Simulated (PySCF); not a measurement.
Excited states between 380 and 750 nm. Vertical TDDFT excitations of isolated species (PySCF; the level stands beside each; core orbitals frozen in the response), one conformer each, no solvent.

1. `S=C1C[C@H]([SiH2]C1)Cl` (C4H7ClSSi)
2. `CSC1=CN=CN=N1` (C4H5N3S)
3. `COC[C@H](F)OCF` (C4H8F2O2)
4. `FC(F)=C(F)F` (C2F4)
5. `n1ccc(SC)nn1` (C4H5N3S)
6. `CN=O` (CH3NO)

Q: For which of them does the calculation put a singlet between 380 and 750 nm?

A: 1 and 6.

1. (CAM-B3LYP/def2-SVPD on a GFN2-xTB geometry) 497 nm (f 0.000); 228 nm (f 0.195); 209 nm (f 0.086); 207 nm (f 0.049); 203 nm (f 0.002). S1 lies in the visible range (380 to 750 nm), at 497 nm, dark in the vertical dipole picture (f under 0.0005); light of that wavelength is blue-green, and its complementary colour is red; a Tamm–Dancoff triplet lies at 605 nm, without intensity as long as spin–orbit coupling is left out.
2. (CAM-B3LYP/def2-SVPD on a GFN2-xTB geometry) 374 nm (f 0.005); 295 nm (f 0.000); 283 nm (f 0.040); 234 nm (f 0.294); 224 nm (f 0.000). No computed singlet lies in the visible range (380 to 750 nm); the lowest, at 374 nm, stands 0.05 eV above its violet end (3.26 eV); a Tamm–Dancoff triplet lies at 472 nm, without intensity as long as spin–orbit coupling is left out.
3. (CAM-B3LYP/def2-SVPD on a GFN2-xTB geometry) 163 nm (f 0.006); 151 nm (f 0.007); 147 nm (f 0.066); 143 nm (f 0.017); 137 nm (f 0.005).
4. (CAM-B3LYP/def2-SVPD on a GFN2-xTB geometry) 181 nm (f 0.015); 181 nm (f 0.000); 154 nm (f 0.000); 149 nm (f 0.422); 131 nm (f 0.000).
5. (CAM-B3LYP/def2-SVPD on a GFN2-xTB geometry) 348 nm (f 0.005); 303 nm (f 0.000); 279 nm (f 0.000); 258 nm (f 0.013); 255 nm (f 0.005). No computed singlet lies in the visible range (380 to 750 nm); the lowest, at 348 nm, stands 0.30 eV above its violet end (3.26 eV); a Tamm–Dancoff triplet lies at 472 nm, without intensity as long as spin–orbit coupling is left out.
6. (CAM-B3LYP/def2-SVPD on a GFN2-xTB geometry) 723 nm (f 0.000); 189 nm (f 0.002); 184 nm (f 0.009); 156 nm (f 0.053); 149 nm (f 0.021). S1 lies in the visible range (380 to 750 nm), at 723 nm, dark in the vertical dipole picture (f under 0.0005); light of that wavelength is red, and its complementary colour is blue-green.

Timing: 6 timed runs behind this (TDDFT CAM-B3LYP/def2-SVPD; inputs of 6 to 16 atoms) needed 2.9 s to 2.5 min of wall time each (median 32 s), on one thread of Arm Neoverse V2 or Intel Xeon at 2.5 GHz (where recorded). Some hosts were shared with other jobs.
